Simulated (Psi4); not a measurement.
**NSF3 (thiazyl trifluoride): wB97X-V/def2-SVPD**

Aim: the vertical singlet–triplet gap of NSF3 (thiazyl trifluoride) at wB97X-V/def2-SVPD, from 2 runs. Input form: a Python script.

The results are computed with Psi4 1.11.

4 further runs of the same task are left out: 3 that didn't finish, 1 set aside as unsound or not needed. Runs told in other sessions of the task aren't counted.

## 1. The structure to begin with

NSF3 has 5 atoms, charge 0, and is taken as a singlet. SMILES: `N#S(F)(F)F`. The coordinates come from a PBE0-D4/def2-TZVP relaxation.

Bond lengths: N1–S2 1.409 Å, S2–F3 1.555 Å, S2–F4 1.555 Å, S2–F5 1.555 Å. Angles: N1–S2–F3 122.6°, N1–S2–F4 122.6°, N1–S2–F5 122.6°, F3–S2–F4 93.7°, F3–S2–F5 93.7°, F4–S2–F5 93.7°.

## 2. A single-point energy at wB97X-V/def2-SVPD

File run.py:

```python
import psi4

psi4.set_memory(2200000000)
psi4.set_num_threads(1)
psi4.set_output_file('output.dat', False)

mol = psi4.geometry("""
N     -0.66070494    -0.00784236     3.00727236
S     -0.08945963    -0.00105825     0.40721708
F      1.93388902    -1.77501975    -0.77286019
F     -2.09498818    -0.60019591    -1.65490876
F      0.91124483     2.38409738    -0.98672050
units bohr
symmetry c1
""")

options = {'basis': 'def2-SVPD', 'reference': 'rks', 'puream': True, 'e_convergence': 1e-09, 'd_convergence': 1e-08, 'scf_type': 'pk', 'dft_radial_points': 99, 'dft_spherical_points': 590}
psi4.set_options(options)

energy_value = psi4.energy("wb97x-v")
print(f'wb97x-v energy: {energy_value:.10f} Eh')
```

Command:

```console
$ python run.py
```

output.dat:

```text
[...]
  Running in c1 symmetry.
[...]
  Nuclear repulsion =  284.226728961951039
[...]
  Multiplicity = 1
[...]
  Nalpha       = 25
  Nbeta        = 25
[...]
    Number of basis functions: 116
[...]
   @RKS iter   1:  -751.43637666561733    6.57204e-01   7.55308e-03 ADIIS/DIIS
[...]
   @RKS iter  12:  -751.76171041541784    1.81899e-12   6.66119e-09 DIIS
[...]
    Orbital Energies [Eh]
    ---------------------
    Doubly Occupied:
       1A    -89.189210     2A    -24.875449     3A    -24.875378
       4A    -24.875377     5A    -14.460132     6A     -8.348326
       7A     -6.309057     8A     -6.309057     9A     -6.307030
      10A     -1.505057    11A     -1.408541    12A     -1.408540
      13A     -1.114722    14A     -0.876515    15A     -0.775371
      16A     -0.775370    17A     -0.690297    18A     -0.668064
      19A     -0.668064    20A     -0.617531    21A     -0.617530
      22A     -0.601887    23A     -0.515508    24A     -0.451791
      25A     -0.451790
[...]
  @RKS Final Energy:  -751.76171041541784
   => Energetics <=
    Nuclear Repulsion Energy =            284.2267289619510393
    One-Electron Energy =               -1602.7844098896739524
    Two-Electron Energy =                 613.5539172650703676
    DFT Exchange-Correlation Energy =     -46.9624336515929812
    Empirical Dispersion Energy =           0.0000000000000000
    VV10 Nonlocal Energy =                  0.2044868988276153
    Total Energy =                       -751.7617104154178378
[...]
 Multipole Moments:
 ------------------------------------------------------------------------------------
     Multipole            Electronic (a.u.)      Nuclear  (a.u.)        Total (a.u.)
 ------------------------------------------------------------------------------------
 L = 1.  Multiply by 2.5417464519 to convert [e a0] to [Debye]
 Dipole X            :          0.5136143           -0.3438495            0.1697648
 Dipole Y            :          0.0060912           -0.0040747            0.0020166
 Dipole Z            :         -2.3378063            1.5651108           -0.7726955
 Magnitude           :                                                    0.7911274
[...]
```

The script printed:

```text
wb97x-v energy: -751.7617104154 Eh
```

Wall time 1.7 min (1 thread of Intel Xeon Platinum 8488C (Sapphire Rapids), shared host); peak memory 0.91 GiB.

## 3. The triplet

File f3ns.xyz:

```xyz
5
F3NS
N     -0.349630    -0.004150     1.591380
S     -0.047340    -0.000560     0.215490
F      1.023370    -0.939300    -0.408980
F     -1.108620    -0.317610    -0.875740
F      0.482210     1.261610    -0.522150
```

File run.py:

```python
import psi4

psi4.set_memory('2200 MB')
psi4.set_num_threads(1)
psi4.set_output_file('f3ns.out', False)

with open('f3ns.xyz') as f:
    atoms = ''.join(f.readlines()[2:])
m = psi4.geometry('0 3\n' + atoms + 'symmetry c1\nno_reorient\nno_com')

psi4.set_options({
    'basis': 'def2-SVPD',
    'reference': 'uks',
    'puream': True,
    'e_convergence': 1e-09,
    'd_convergence': 1e-06,
    'scf_type': 'pk',
    'dft_radial_points': 99,
    'dft_spherical_points': 590,
    'maxiter': 150,
    'level_shift': 0.3,
    'level_shift_cutoff': 1e-09,
})

e, wfn = psi4.energy('wb97x-v', return_wfn=True)
print(f'total energy {e:.8f} hartree = {e * 27.211386:.5f} eV')
```

Command:

```console
$ python run.py
```

f3ns.out:

```text
[...]
  Running in c1 symmetry.
[...]
  Nuclear repulsion =  284.226728899419868
[...]
  Multiplicity = 3
[...]
  Nalpha       = 26
  Nbeta        = 24
[...]
    Number of basis functions: 116
[...]
   @UKS iter   1:  -751.36634177200597    7.27239e-01   5.60174e-03 DIIS/ADIIS/SHIFT
[...]
   @UKS iter  21:  -751.53934643445814   -8.97217e-10   9.65754e-08 DIIS/SHIFT
[...]
   @S^2 Observed:                2.005343134E+00
[...]
    Orbital Energies [Eh]
    ---------------------
    Alpha Occupied:
       1A    -89.156776     2A    -24.854719     3A    -24.846124
       4A    -24.834267     5A    -14.514778     6A     -8.326061
       7A     -6.286374     8A     -6.284869     9A     -6.283187
      10A     -1.487385    11A     -1.395747    12A     -1.385066
      13A     -1.188497    14A     -0.876563    15A     -0.775558
      16A     -0.763890    17A     -0.684696    18A     -0.652430
      19A     -0.649760    20A     -0.610691    21A     -0.599225
      22A     -0.584418    23A     -0.579788    24A     -0.539433
      25A     -0.502573    26A     -0.228442
    Alpha Virtual:
[...]
  @UKS Final Energy:  -751.53934643445814
   => Energetics <=
    Nuclear Repulsion Energy =            284.2267288994198680
    One-Electron Energy =               -1603.0977131439849472
    Two-Electron Energy =                 614.1427504819314436
    DFT Exchange-Correlation Energy =     -47.0154988828741836
    Empirical Dispersion Energy =           0.0000000000000000
    VV10 Nonlocal Energy =                  0.2043862110497504
    Total Energy =                       -751.5393464344581389
  UHF NO Occupations:
  HONO-2 :   24  A 1.9990243
  HONO-1 :   25  A 1.0000000
[...]
 Multipole Moments:
 ------------------------------------------------------------------------------------
     Multipole            Electronic (a.u.)      Nuclear  (a.u.)        Total (a.u.)
 ------------------------------------------------------------------------------------
 L = 1.  Multiply by 2.5417464519 to convert [e a0] to [Debye]
 Dipole X            :         -0.7303212            0.6950224           -0.0352988
 Dipole Y            :         -0.0434488            0.0081069           -0.0353418
 Dipole Z            :          3.1932912           -3.1640251            0.0292661
 Magnitude           :                                                    0.0578926
[...]
```

The script printed:

```text
total energy -751.53934643 hartree = -20450.42725 eV
```

Run time: 2.5 min. Hardware: 1 thread of Intel Xeon Platinum 8488C (Sapphire Rapids), shared host; peak memory 0.91 GiB.

## 4. Summary of results

At wB97X-V/def2-SVPD:

| quantity | value |
| --- | --- |
| singlet: total energy | -751.76171 Eh |
| singlet: dipole moment | 2.01 D |
| singlet: HOMO energy | -12.29 eV |
| singlet: LUMO energy | 0.66 eV |
| singlet: HOMO–LUMO gap | 12.95 eV |
| triplet: total energy | -751.53935 Eh |
| triplet: dipole moment | 0.15 D |
| triplet: HOMO energy (highest over α and β) | -6.22 eV |
| triplet: ⟨S²⟩ | 2.005 |
| vertical energy of the triplet above the singlet | 6.051 eV |

In words: At this shape the triplet lies 6.05 eV (140 kcal/mol) above the singlet.
